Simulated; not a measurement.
Computed with an electronic-structure code on PBE0-D4/def2-TZVP structures; ΔE is electronic, products minus reactants. CCSD(T)/CBS is the MP2 limit (def2-TZVPP, def2-QZVPP) plus CCSD(T) − MP2 in def2-TZVPP, frozen cores. This one scheme is used for every species. Functionals use def2-TZVPP. HSE06 is defined as in plane-wave codes. Each species was taken in one conformer, which may not be the lowest.

Reaction (substitution at a C–C bond): `CC(=O)C1CC1` + NH₃ → `NC1CC1` + acetaldehyde

Problem. Is it downhill or uphill in electronic energy at CCSD(T)/CBS, and by how much? (An estimate is asked.)

Solution. The program gave: Uphill: ΔE = +17.9 kcal/mol.

Problem. What do these levels give: r2SCANh-D4, ωB97M-V, HSE06, BHLYP, CCSD(T)/def2-TZVPP, CCSD/CBS(def2)? (An estimate is asked.)

Solution. The calculation gave: r2SCANh-D4 18.5, ωB97M-V 17.2, HSE06 16.4, BHLYP 15.7, CCSD(T)/def2-TZVPP 17.5, CCSD/CBS(def2) 17.2 kcal/mol.

Largest T1 diagnostic among the species: 0.014.

Leaving LDA and LC-ωPBE aside and taking each functional with its dispersion term where it has one, the values, not all of them listed here, spread over 2.0 kcal/mol, from CAM-B3LYP-D4 to r2SCAN-D4. LDA lies +1.7 kcal/mol from PBE without D4. In def2-TZVPP, CCSD(T) changes the Hartree–Fock value by +3.1 kcal/mol (the triples alone add +0.8 kcal/mol) and MP2 changes it by +4.4 kcal/mol. The D4 term adds +1.4 kcal/mol with B3LYP and +0.9 kcal/mol with PBE0; it sums over pairs of atoms, weighted by their polarisabilities, and B3LYP, whose exchange is more repulsive, gets the larger term.

B3LYP here is the variant with VWN-RPA as its local correlation; programs differ in this.

Wall times of runs on species here (4 to 14 atoms): PBE0-D4/def2-TZVPP single point (4 runs), 0.46 to 4 s each on 2 to 4 threads; r2SCANh-D4/def2-TZVPP single point (4 runs), 1.2 to 6 s each on 2 to 4 threads; CCSD(T)/def2-QZVPP single point, 10 s on 2 threads; PBE0-D4/def2-TZVP vibrational analysis (4 runs), 7.5 s to 3.8 min each on 2 to 4 threads. They ran on various AMD EPYC, Arm Neoverse and Intel Xeon processors. The hosts were shared with other jobs. The program was a development build.
